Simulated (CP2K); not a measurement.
# BNH3Cl (SMILES NBCl): PM3

What is the vertical singlet–triplet gap of BNH3Cl at PM3? 

The results are computed with CP2K 2026.2.

4 further runs of the same task are left out: 1 that didn't finish, 3 set aside as unsound or not needed. Runs told in other sessions of the task aren't counted.

### Step 1. The molecule

The species is BNH3Cl (6 atoms), meant as a singlet with charge 0. As SMILES, `NBCl`. The shape is that of a PBE0-D4/def2-TZVP optimisation.

Bond lengths: N1–B2 1.383 Å, B2–Cl3 1.768 Å, N1–H4 1.005 Å, N1–H5 1.006 Å, B2–H6 1.191 Å. Angles: N1–B2–Cl3 119.7°, N1–B2–H6 121.5°, Cl3–B2–H6 118.8°, B2–N1–H4 122.2°, B2–N1–H5 123.2°, H4–N1–H5 114.7°.

### Step 2. A single-point energy at PM3

The input, molecule.xyz:

```xyz
6

N     -0.395600    -0.007800    -0.658000
B      0.369600    -0.158900     0.483700
Cl     0.529900     1.189300     1.616000
H     -0.511800    -0.749300    -1.326600
H     -0.878600     0.844500    -0.888200
H      0.928800    -1.181900     0.727100
```

The input, run.inp:

```
&GLOBAL
   PROJECT run
   RUN_TYPE ENERGY
   PRINT_LEVEL MEDIUM
&END GLOBAL

&FORCE_EVAL
   METHOD Quickstep
   &DFT
      CHARGE 0
      MULTIPLICITY 1
      &QS
         METHOD PM3
         EPS_DEFAULT 1.0E-10
         &SE
            &COULOMB
               CUTOFF [angstrom] 50
               RC_RANGE [angstrom] 0
            &END COULOMB
            &EXCHANGE
               CUTOFF [angstrom] 50
               RC_RANGE [angstrom] 0
            &END EXCHANGE
         &END SE
      &END QS
      &POISSON
         PERIODIC NONE
         POISSON_SOLVER ANALYTIC
      &END POISSON
      ! SCF settings
      &SCF
         SCF_GUESS ATOMIC
         EPS_SCF 1.0E-06
         MAX_SCF 100
         ADDED_MOS 4
         &DIAGONALIZATION
            ALGORITHM STANDARD
         &END DIAGONALIZATION
         &MIXING
            METHOD DIRECT_P_MIXING
            ALPHA 0.4
         &END MIXING
      &END SCF
      &PRINT
         &MOMENTS
            PERIODIC F
            REFERENCE COM
            MAX_MOMENT 1
         &END MOMENTS
         &MO ON
            ENERGIES T
            OCCUPATION_NUMBERS T
            NDIGITS 6
            &EACH
               QS_SCF 0
            &END EACH
            ADD_LAST NUMERIC
         &END MO
         &HIRSHFELD OFF
         &END HIRSHFELD
      &END PRINT
   &END DFT
   &SUBSYS
      ! box in angstrom
      &CELL
         ABC [angstrom] 11.8 12.4 12.9
         PERIODIC NONE
      &END CELL
      &TOPOLOGY
         COORD_FILE_NAME molecule.xyz
         COORD_FILE_FORMAT XYZ
         &CENTER_COORDINATES
         &END CENTER_COORDINATES
      &END TOPOLOGY
   &END SUBSYS
&END FORCE_EVAL
```

On the command line:

```
$ OMP_NUM_THREADS=1 cp2k.psmp run.inp > run.out
```

Standard output (excerpt; [...] marks lines left out):

```text
CP2K| version string:                                       CP2K version 2026.2
[...]
 GLOBAL| Method name                                                        CP2K
[...]
 GLOBAL| Run type                                                         ENERGY
[...]
                             - Atoms:                                          6
[...]
                             - Spherical basis functions:                     15
[...]
 Number of electrons:                                                         18
[...]
     1 P_Mix/Diag. 0.40E+00    0.0     0.69768923       -17.9768686981 -1.80E+01
[...]
    17 DIIS/Diag.  0.21E-06    0.0     0.00000066       -21.5120349495 -4.44E-12
  *** SCF run converged in    17 steps ***
  Core-core repulsion energy [eV]:                            741.33512813229572
  Core Hamiltonian energy [eV]:                              -887.15056739610930
  Two-electron integral energy [eV]:                         -879.11360256463638
  Electronic energy [eV]:                                   -1326.70736867842743
  Total energy [eV]:                                         -585.37224054613171
  Atomic reference energy [eV]:                               582.95836579238710
  Heat of formation [kcal/mol]:                               -55.66527862929083
[...]
 SE_DIPOLE| Moment [Debye]          1.51747329       1.30569607       3.30271422
 SE_DIPOLE| Derivative [a.u.]       0.00000000       0.00000000       0.00000000
 ENERGY| Total FORCE_EVAL ( QS ) energy [hartree]            -21.512034949486498
[...]
```

Wall time 0.22 s (1 thread of Arm Neoverse V2, shared host).

### Step 3. The triplet, same level

molecule.xyz is that of step 2.

The input, gas.inp:

```
&FORCE_EVAL
    METHOD Quickstep
    &DFT
        CHARGE 0
        MULTIPLICITY 3
        UNRESTRICTED_KOHN_SHAM T
        &QS
            METHOD PM3
            EPS_DEFAULT 1.0E-10
            &SE
                &COULOMB
                    CUTOFF [angstrom] 50
                    RC_RANGE [angstrom] 0
                &END COULOMB
                &EXCHANGE
                    CUTOFF [angstrom] 50
                    RC_RANGE [angstrom] 0
                &END EXCHANGE
            &END SE
        &END QS
        &POISSON
            PERIODIC NONE
            POISSON_SOLVER ANALYTIC
        &END POISSON
        &SCF
            SCF_GUESS ATOMIC
            EPS_SCF 1.0E-06
            MAX_SCF 40
            &OT ON
                MINIMIZER CG
                PRECONDITIONER FULL_SINGLE_INVERSE
            &END OT
            &OUTER_SCF
                EPS_SCF 1.0E-06
                MAX_SCF 10
            &END OUTER_SCF
        &END SCF
        &PRINT
            &MOMENTS
                PERIODIC F
                REFERENCE COM
                MAX_MOMENT 1
            &END MOMENTS
            &MO_CUBES
                NLUMO 3
                NHOMO -1
                WRITE_CUBE F
            &END MO_CUBES
            &HIRSHFELD OFF
            &END HIRSHFELD
        &END PRINT
    &END DFT
    &SUBSYS
        &CELL
            ABC [angstrom] 11.8 12.4 12.9
            PERIODIC NONE
        &END CELL
        &TOPOLOGY
            COORD_FILE_NAME molecule.xyz
            COORD_FILE_FORMAT XYZ
            &CENTER_COORDINATES
            &END CENTER_COORDINATES
        &END TOPOLOGY
    &END SUBSYS
&END FORCE_EVAL

&GLOBAL
    PROJECT gas
    RUN_TYPE ENERGY
    PRINT_LEVEL MEDIUM
&END GLOBAL
```

On the command line:

```
$ OMP_NUM_THREADS=1 cp2k.psmp -i gas.inp -o gas.out
```

Standard output (excerpt; [...] marks lines left out):

```text
CP2K| version string:                                       CP2K version 2026.2
[...]
 GLOBAL| Method name                                                        CP2K
[...]
 GLOBAL| Run type                                                         ENERGY
[...]
                             - Atoms:                                          6
[...]
                             - Spherical basis functions:                     15
[...]
 Number of electrons:                                                         10
[...]
     1 OT CG       0.80E-01    0.0     0.22128447       -18.9372608998 -1.89E+01
[...]
    17 OT CG       0.56E+00    0.0     0.00000059       -21.4096187068 -8.61E-11
  *** SCF run converged in    17 steps ***
  Core-core repulsion energy [eV]:                            741.33512813229572
  Core Hamiltonian energy [eV]:                              -857.10559232505614
  Two-electron integral energy [eV]:                         -933.62977732204888
  Electronic energy [eV]:                                   -1323.92048098608052
  Total energy [eV]:                                         -582.58535285378491
  Atomic reference energy [eV]:                               582.95836579238710
  Heat of formation [kcal/mol]:                                 8.60188339407996
[...]
 SE_DIPOLE| Moment [Debye]          2.60439088      -1.89696983       2.99065720
 SE_DIPOLE| Derivative [a.u.]       0.00000000       0.00000000       0.00000000
 *** WARNING in qs_scf_post_se.F:140 :: Printing of MO cube files not ***
 *** implemented for Semi-Empirical method.                           ***
 ENERGY| Total FORCE_EVAL ( QS ) energy [hartree]            -21.409618706819906
[...]
```

Wall time 1.5 s (1 thread of Arm Neoverse V2, shared host).

### Step 4. Summary of results

Level: PM3.

| quantity | value |
| --- | --- |
| singlet: total energy | -21.51203 Eh |
| singlet: dipole moment | 3.86 D |
| singlet: HOMO energy | -10.32 eV |
| singlet: LUMO energy | 0.06 eV |
| singlet: HOMO–LUMO gap | 10.39 eV |
| singlet: heat of formation | -55.7 kcal/mol |
| triplet: total energy | -21.40962 Eh |
| triplet: dipole moment | 4.40 D |
| triplet: heat of formation | 8.6 kcal/mol |
| vertical energy of the triplet above the singlet | 2.787 eV |

**Reading.** At this shape the triplet lies 2.79 eV (269 kJ/mol) above the singlet.
